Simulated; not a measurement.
Program: an electronic-structure code.

Input file:

```yaml
crystal:
  periodic: [false, false, false]
  atoms:
    - { symbol: B, position_ang: [-0.030518, 0.087466, -0.011749] }
    - { symbol: F, position_ang: [0.003398, -0.039214, 1.31069] }
    - { symbol: H, position_ang: [1.033214, 0.196994, -0.56816] }
    - { symbol: C, position_ang: [-1.378212, -0.011677, -0.838173] }
    - { symbol: H, position_ang: [-2.194252, -0.688613, -0.415328] }
    - { symbol: H, position_ang: [-1.87883, 0.961073, -0.93559] }
    - { symbol: H, position_ang: [-1.20996, -0.333986, -1.864384] }
basis:
  gaussian: { orbitals: def2-SVP }
hamiltonian:
  xc: hf
md:
  timestep: 3.0
  n_steps: 25
  ensemble: nvt_nose_hoover
  temperature: 300.0
  initial_velocities: maxwell_boltzmann
  seed: 195810
  masses: [{ species: B, mass: 0.0 }]
```

Launched with:

```bash
$ dft run input.yaml --threads 1 --pin off --max-ram 2048MiB --backend cpu --events-out ev --progress --plain --runs-dir out
```

Problem. What does the program answer?

Solution. The program refused the input.

```
Error: invalid value for `md.masses[].mass`: must be finite and > 0; got 0 u
```

The run behind this (7 atoms in its input) lasted 0.02 s of wall time on one thread of Arm Neoverse V1. The host was shared, so the time is rough. The program was a development build.
